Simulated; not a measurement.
Input file for the program: U-CCSD(T)/cc-pVTZ on C2H2 (SMILES C#C), a point of a bond scan (R = 1.063 Å).

Input:
```yaml
crystal:
  periodic: [false, false, false]
  atoms:
    - {symbol: C, position_ang: [-0.00000000, -0.00000000, -0.59839536]}
    - {symbol: C, position_ang: [0.00000000, 0.00000000, 0.59839536]}
    - {symbol: H, position_ang: [0.00000000, 0.00000000, -1.66106504]}
    - {symbol: H, position_ang: [0.00000000, 0.00000000, 1.66106504]}
basis:
  gaussian:
    orbitals: cc-pVTZ
correlation: {method: ccsd_t, electrons: outside_noble_gas}
scf: {omitted_lower_state_checks: [cluster_reference]}
magnetization: {spin_polarized: true, initial_magnetization: 0}
```

The log:

```
WARN dft: RAYON_NUM_THREADS=2 ignored (pool sized by the plan → 2); use --threads N
Functional definition: HF
these checks for a lower state are left out or cut short: cluster_reference
integrals: 0.12 GiB planned
498 factors; integrals over basis functions are off by at most 9.8e-4 eV
mean field: 0.14 GiB planned
mean field evaluation 1: about -2089.8120 eV, gradient 1.6e1 eV
mean field evaluation 2: about -2089.8173 eV, gradient 1.6e1 eV
mean field evaluation 4: about -2091.1824 eV, gradient 1.2e0 eV
mean field evaluation 8: about -2091.1922 eV, gradient 1.7e-4 eV
mean field evaluation 16: about -2090.0559 eV, gradient 5.4e0 eV
mean field -2091.19217977 eV, -76.8498951456 hartree, gradient 8.2e-7 eV, S^2 0.000000; 2 other end points of the search recorded, 0 dependent functions left out
2 core orbitals not correlated
reference -2091.19217977 eV, -76.8498951456 hartree; 5, 5 occupied and 81, 81 virtual orbitals, 498 factors
second order -8.40561447 eV of doubles, -0.00000000 eV of singles
coupled cluster: 0.34 GiB planned
cycle   1  -8.41696506 eV  change   -1.1e-2 eV  update   7.1e-2
cycle   2  -8.67907921 eV  change   -2.6e-1 eV  update   2.2e-2
cycle   3  -8.73752401 eV  change   -5.8e-2 eV  update   1.1e-2
cycle   4  -8.73973472 eV  change   -2.2e-3 eV  update   3.0e-3
cycle   5  -8.74033913 eV  change   -6.0e-4 eV  update   6.7e-4
cycle   6  -8.74038497 eV  change   -4.6e-5 eV  update   1.7e-4
cycle   7  -8.74044026 eV  change   -5.5e-5 eV  update   3.8e-5
cycle   8  -8.74044915 eV  change   -8.9e-6 eV  update   1.0e-5
perturbative correction -0.44162594 eV, -0.0162294538 hartree
Total energy: -2100.37425486 eV, -77.1873301813 hartree
Checks for a lower state left out: cluster_reference
```

The calculation finished and met its thresholds.

Cost: around 4 core-seconds (rough).
